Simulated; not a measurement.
C2H3N, SMILES `C=C[N]` (charge 0, multiplicity 3).

Z-matrix (Å, degrees):
```
C
N 1 1.2917
C 1 1.3952 2 124.54
H 3 1.0802 1 120.62 2 180.00
H 3 1.0807 4 118.98 1 -180.00
H 1 1.0971 2 116.90 3 180.00
```
Charge 0, spin multiplicity 3.

Frozen-core energies in 6-31g from the program at a geometry from B3LYP-D3(BJ)/def2-TZVP; the HF reference has <S^2> = 2.27 and the T1 diagnostic is 0.033.

| level | energy (Ha) | difference from CCSDT(Q) (mHa) |
|---|---|---|
| HF | -131.82181 | 262.06 |
| MP2 | -132.03219 | 51.68 |
| CCSD | -132.07556 | 8.31 |
| CCSD(T) | -132.08214 | 1.73 |
| CCSDT | -132.08326 | 0.60 |
| CCSDT(Q) | -132.08387 | 0.00 |
